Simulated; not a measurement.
Final energies of hydrogen cyanide in kcal/mol relative to the state "singlet", each level at its own relaxed geometry (unnamed code in def2-TZVP; open shells unrestricted; singlets unrestricted at r2SCANh, unrestricted at CAM-B3LYP). Multiplicity 5 is not shown (unconverged, doubtful, dissociated or too high). A few starts can't show that the lowest structure is among them.

The multiplicity alone is fixed; the levels may sit in different spatial states of the open shells. CCSD(T) was run as well and is left out as doubtful (T1 = 0.052).

The structure taken as zero, at CAM-B3LYP/def2-TZVP:

```xyz
3

C     -0.0247    -0.0005     0.0002
N      1.1160     0.0194     0.0031
H     -1.0913    -0.0189    -0.0033
```
Charge 0, spin multiplicity 1.

```json
[
 {"state": "triplet", "ends at CAM-B3LYP as": "bonds of the start (Cs)", "r2SCANh": "101.9", "CAM-B3LYP": "108.5"},
 {"state": "singlet", "ends at CAM-B3LYP as": "bonds of the start (C∞v)", "r2SCANh": "0.0", "CAM-B3LYP": "0.0"}
]
```
